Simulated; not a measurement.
Pulling on the Al1–H2 bond in AlH (multiplicity 1 held). Energies count from the point at 1.662 Å.


Restricted levels (R-, RO-) in cc, def2 and unpolarised 6-31G sets keep to the state of the molecule at rest. U- levels take the lowest unrestricted solution at each point, which mixes spins at long bonds. Levels need not reach the same state.

Frozen-core correlation.

Codes used: unnamed code (Gaussian orbitals). Each number belongs to the level named beside it.

Problem. One of these levels gives 564.3 kJ/mol for the energy at R = 6.648 Å. Name it.
A. R-HF/cc-pV(T+d)Z
B. U-MP2/cc-pV(T+d)Z
C. R-PBE/cc-pV(T+d)Z

Solution. A, R-HF/cc-pV(T+d)Z. The others give 373.8 (R-PBE/cc-pV(T+d)Z), 277.6 (U-MP2/cc-pV(T+d)Z)

Doubts at one or more of the structures used: a restricted determinant that unrestricted orbitals would lower (R-HF/cc-pV(T+d)Z, R-PBE/cc-pV(T+d)Z); a spin-contaminated determinant (U-MP2/cc-pV(T+d)Z).

The program is a first-principles code.
